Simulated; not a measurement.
Input file:

```yaml
crystal:
  periodic: [false, false, false]
  atoms:
    - {symbol: Co, position_ang: [0.000000, 0.000000, 0.000000]}
    - {symbol: Cl, position_ang: [0.000000, 0.000000, 2.092400]}
basis:
  gaussian: {orbitals: 6-31G}
magnetization: {spin_polarized: false, initial_magnetization: 4}
correlation: {active_space: {window: {electrons: 6, orbitals: 6}, states: [{multiplicity: 5, weights: [1, 1]}], root: 2}}
scf: {omitted_lower_state_checks: [cluster_reference]}
```

```sh
$ dft run in.yaml --threads 1 --pin off --events-out ev --progress --plain --max-ram 2393MiB
```

(1) One thing in this input was set wrong on purpose, beside settings that are merely unusual. What is the gravest fault, and what does the program do?

Answers

(1) Root beyond the states. How the run ends: refused.
```
Error: the active space averages no state 2, counted from zero
```

Cost: the run behind this (2 atoms in its input) lasted 0.03 s of wall time on one thread of Intel Xeon 6975P-C. The host was shared with other jobs. The program was a development build.
